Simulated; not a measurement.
# Nudged elastic band run: C$_{3}$H$_{5}$ClS

Input:

```yaml
crystal:
  periodic: [false, false, false]
  atoms:
    - { symbol: C, position_ang: [-1.027364, -0.332416, 0.428549] }
    - { symbol: C, position_ang: [0.355716, -0.047873, -0.072073] }
    - { symbol: S, position_ang: [1.725813, -0.884156, 0.711783] }
    - { symbol: C, position_ang: [0.667131, 0.719955, -1.143182] }
    - { symbol: Cl, position_ang: [-0.519878, 1.45161, -2.182411] }
    - { symbol: H, position_ang: [-1.1259, -0.036582, 1.495467] }
    - { symbol: H, position_ang: [-1.249398, -1.418205, 0.374039] }
    - { symbol: H, position_ang: [-1.782918, 0.221902, -0.159889] }
    - { symbol: H, position_ang: [1.33504, -0.644461, 1.998388] }
    - { symbol: H, position_ang: [1.704959, 0.919127, -1.44767] }
basis:
  gaussian: { orbitals: def2-SVP }
hamiltonian:
  xc: pbe
  dispersion: d4
neb:
  order_check: false
  images: 6
  f_tol: 0.05
  max_iterations: 60
  climbing: false
  final_atoms:
    - { symbol: C, position_ang: [-0.99341723, -0.34327387, 0.53013435] }
    - { symbol: C, position_ang: [0.31766174, 0.05264062, -0.088945] }
    - { symbol: S, position_ang: [1.82762433, -0.43625499, 0.70878241] }
    - { symbol: C, position_ang: [0.37677193, 0.76907682, -1.23578702] }
    - { symbol: Cl, position_ang: [1.87860709, 1.23628548, -1.96874087] }
    - { symbol: H, position_ang: [-1.09146806, 0.06853107, 1.55701707] }
    - { symbol: H, position_ang: [-1.08270441, -1.44781312, 0.60563326] }
    - { symbol: H, position_ang: [-1.8437443, 0.03033978, -0.07310386] }
    - { symbol: H, position_ang: [1.21669688, -1.07995007, 1.74248165] }
    - { symbol: H, position_ang: [-0.52282698, 1.09931928, -1.77447098] }
  initial_path:
    images:
      - { positions_ang: [[-1.027364, -0.332416, 0.428549], [0.355716, -0.047873, -0.072073], [1.725813, -0.884156, 0.711783], [0.667131, 0.719955, -1.143182], [-0.519878, 1.45161, -2.182411], [-1.1259, -0.036582, 1.495467], [-1.249398, -1.418205, 0.374039], [-1.782918, 0.221902, -0.159889], [1.33504, -0.644461, 1.998388], [1.704959, 0.919127, -1.44767]] }
      - { positions_ang: [[-1.00376123, -0.37984424, 0.4328396], [0.34523927, -0.03087265, -0.08271375], [1.71437772, -0.68925045, 0.76916077], [0.64296312, 0.68881742, -1.19055262], [-0.23540737, 1.712492, -1.9842528], [-1.16222464, -0.00489958, 1.45360676], [-1.15892038, -1.45069201, 0.44979459], [-1.78609986, 0.07787458, -0.19360397], [1.27121125, -0.6755757, 2.00309309], [1.45582311, 0.70085163, -1.65437068]] }
      - { positions_ang: [[-0.98015845, -0.42727249, 0.4371302], [0.33476254, -0.0138723, -0.0933545], [1.70294245, -0.4943449, 0.82653854], [0.61879524, 0.65767985, -1.23792323], [0.04906325, 1.97337401, -1.78609459], [-1.19854928, 0.02678283, 1.41174652], [-1.06844276, -1.48317901, 0.52555019], [-1.78928172, -0.06615285, -0.22731895], [1.20738249, -0.7066904, 2.00779818], [1.20668722, 0.48257626, -1.86107136]] }
      - { positions_ang: [[-0.95655568, -0.47470073, 0.44142079], [0.32428581, 0.00312805, -0.10399525], [1.69150717, -0.29943935, 0.88391631], [0.59462736, 0.62654227, -1.28529385], [0.33353388, 2.23425601, -1.58793639], [-1.23487391, 0.05846525, 1.36988628], [-0.97796513, -1.51566602, 0.60130578], [-1.79246357, -0.21018027, -0.26103392], [1.14355374, -0.73780511, 2.01250327], [0.95755134, 0.2643009, -2.06777204]] }
      - { positions_ang: [[-0.95170614, -0.47625186, 0.45593299], [0.31884949, 0.01748714, -0.10640553], [1.70605165, -0.23545349, 0.88348765], [0.5531475, 0.63355967, -1.29852313], [0.6761746, 2.20349536, -1.55741209], [-1.22995507, 0.0734814, 1.37867915], [-0.95415176, -1.51989575, 0.63439068], [-1.80115304, -0.2375463, -0.24863605], [1.12664758, -0.80001783, 1.97594522], [0.6392962, 0.29004265, -2.11445789]] }
      - { positions_ang: [[-0.96560984, -0.43192586, 0.48066678], [0.31845357, 0.02920497, -0.10058536], [1.74657588, -0.30238732, 0.82525257], [0.49435564, 0.67873205, -1.2776111], [1.07698543, 1.88109207, -1.69452168], [-1.18379273, 0.07183129, 1.43812513], [-0.99700265, -1.49586821, 0.62480487], [-1.81535013, -0.14825094, -0.19012532], [1.15666401, -0.89332858, 1.89812403], [0.25192181, 0.55980153, -2.00112892]] }
      - { positions_ang: [[-0.97951353, -0.38759987, 0.50540056], [0.31805766, 0.0409228, -0.09476518], [1.78710011, -0.36932115, 0.76701749], [0.43556379, 0.72390444, -1.25669906], [1.47779626, 1.55868877, -1.83163128], [-1.1376304, 0.07018118, 1.4975711], [-1.03985353, -1.47184067, 0.61521907], [-1.82954721, -0.05895558, -0.13161459], [1.18668045, -0.98663932, 1.82030284], [-0.13545258, 0.82956041, -1.88779995]] }
      - { positions_ang: [[-0.99341723, -0.34327387, 0.53013435], [0.31766174, 0.05264062, -0.088945], [1.82762433, -0.43625499, 0.70878241], [0.37677193, 0.76907682, -1.23578702], [1.87860709, 1.23628548, -1.96874087], [-1.09146806, 0.06853107, 1.55701707], [-1.08270441, -1.44781312, 0.60563326], [-1.8437443, 0.03033978, -0.07310386], [1.21669688, -1.07995007, 1.74248165], [-0.52282698, 1.09931928, -1.77447098]] }
```

Launched with:

```bash
$ dft run input.yaml --threads 2 --pin off --max-ram 3072MiB --backend cpu --events-out ev --progress --plain --runs-dir out
```

Output, in part (warnings, iteration lines, the closing report on the highest movable image, with atoms numbered from 0):

```
NEB end point (image 0): max|allowed force component| = 6.424e-3 eV/Å (the criterion of neb.relax_end_points is 1.000e-2)
NEB end point (image 7): max|allowed force component| = 4.663e-3 eV/Å (the criterion of neb.relax_end_points is 1.000e-2)
NEB iter   1: max|band force component| = 2.989e1 eV/Å  barrier→ = 8.6552 eV  barrier← = 8.6822 eV  Δτ_max = 0.1981 Å  (326 SCF iters)
NEB iter   2: max|band force component| = 8.787e0 eV/Å  barrier→ = 2.7863 eV  barrier← = 2.8133 eV  Δτ_max = 0.1903 Å  (300 SCF iters)
NEB iter   3: max|band force component| = 3.658e0 eV/Å  barrier→ = 2.6361 eV  barrier← = 2.6631 eV  Δτ_max = 0.1378 Å  (269 SCF iters)
NEB iter   4: max|band force component| = 1.080e0 eV/Å  barrier→ = 2.6890 eV  barrier← = 2.7160 eV  Δτ_max = 0.1978 Å  (221 SCF iters)
NEB iter   5: max|band force component| = 2.802e-1 eV/Å  barrier→ = 2.8676 eV  barrier← = 2.8946 eV  Δτ_max = 0.1074 Å  (226 SCF iters)
NEB iter   6: max|band force component| = 3.104e-1 eV/Å  barrier→ = 2.7349 eV  barrier← = 2.7619 eV  Δτ_max = 0.0538 Å  (219 SCF iters)
NEB iter   7: max|band force component| = 2.124e-1 eV/Å  barrier→ = 2.7128 eV  barrier← = 2.7398 eV  Δτ_max = 0.0537 Å  (227 SCF iters)
NEB iter   8: max|band force component| = 1.062e-1 eV/Å  barrier→ = 2.7210 eV  barrier← = 2.7480 eV  Δτ_max = 0.1067 Å  (227 SCF iters)
NEB iter   9: max|band force component| = 1.164e-1 eV/Å  barrier→ = 2.7067 eV  barrier← = 2.7337 eV  Δτ_max = 0.0534 Å  (223 SCF iters)
NEB iter  10: max|band force component| = 1.023e-1 eV/Å  barrier→ = 2.7231 eV  barrier← = 2.7501 eV  Δτ_max = 0.0538 Å  (230 SCF iters)
NEB iter  11: max|band force component| = 5.688e-2 eV/Å  barrier→ = 2.6847 eV  barrier← = 2.7117 eV  Δτ_max = 0.0537 Å  (231 SCF iters)
NEB iter  12: max|band force component| = 9.050e-2 eV/Å  barrier→ = 2.6351 eV  barrier← = 2.6621 eV  Δτ_max = 0.0269 Å  (225 SCF iters)
NEB iter  13: max|band force component| = 3.495e-2 eV/Å  barrier→ = 2.6204 eV  barrier← = 2.6474 eV  Δτ_max = 0.0000 Å  (440 SCF iters)
Total energy: -26523.94517738 eV, -974.7370066928 hartree
Atom 0 at    -0.969797    -0.511477     0.393728 Å, force     0.056135    -0.370398    -0.207781 eV/Å
Atom 1 at     0.383514    -0.070225    -0.092080 Å, force     0.035520    -0.023584     0.007892 eV/Å
Atom 2 at     1.779297    -0.292042     0.930599 Å, force    -0.042841     0.531939     0.241389 eV/Å
Atom 3 at     0.566114     0.642705    -1.305596 Å, force    -0.118269     0.114967     0.076880 eV/Å
Atom 4 at     0.555157     2.384033    -1.399378 Å, force     1.274270     0.107121     0.197685 eV/Å
Atom 5 at    -1.170746     0.137822     1.292774 Å, force     0.092315    -0.171892    -0.260147 eV/Å
Atom 6 at    -1.100515    -1.555672     0.731581 Å, force    -0.018951    -0.296388     0.019218 eV/Å
Atom 7 at    -1.754942    -0.215743    -0.328962 Å, force     0.047432    -0.241678    -0.119671 eV/Å
Atom 8 at     1.166046    -0.734589     2.076518 Å, force    -0.017455     0.336076     0.184047 eV/Å
Atom 9 at     0.629074     0.164089    -2.296182 Å, force    -1.308156     0.013838    -0.139510 eV/Å
Dipole moment:    -0.215507    -0.318365     0.313964 e Å
```

The forces met the threshold. Neighbouring images differ by up to 1.4 eV, so the band resolves the path poorly. No image climbed, so the highest image needn't sit at the top of the path.

Final band (atoms are numbered from 1 in the order of the input):

```json
{"image": "0", "path coordinate (Å)": "0.00", "energy (kcal/mol)": "0.0", "dihedral C1–C2–C4–H10 (°)": "178"}
{"image": "1", "path coordinate (Å)": "0.76", "energy (kcal/mol)": "1.7", "dihedral C1–C2–C4–H10 (°)": "-172"}
{"image": "2", "path coordinate (Å)": "1.53", "energy (kcal/mol)": "14.9", "dihedral C1–C2–C4–H10 (°)": "-148"}
{"image": "3", "path coordinate (Å)": "2.29", "energy (kcal/mol)": "42.6", "dihedral C1–C2–C4–H10 (°)": "-119"}
{"image": "4", "path coordinate (Å)": "3.06", "energy (kcal/mol)": "60.4", "dihedral C1–C2–C4–H10 (°)": "-83"}
{"image": "5", "path coordinate (Å)": "3.83", "energy (kcal/mol)": "27.7", "dihedral C1–C2–C4–H10 (°)": "-57"}
{"image": "6", "path coordinate (Å)": "4.59", "energy (kcal/mol)": "6.6", "dihedral C1–C2–C4–H10 (°)": "-29"}
{"image": "7", "path coordinate (Å)": "5.36", "energy (kcal/mol)": "-0.6", "dihedral C1–C2–C4–H10 (°)": "0"}
```

The run took 2.7 min on 2 threads of Arm Neoverse V2, on a shared host, peak memory 0.2 GiB.
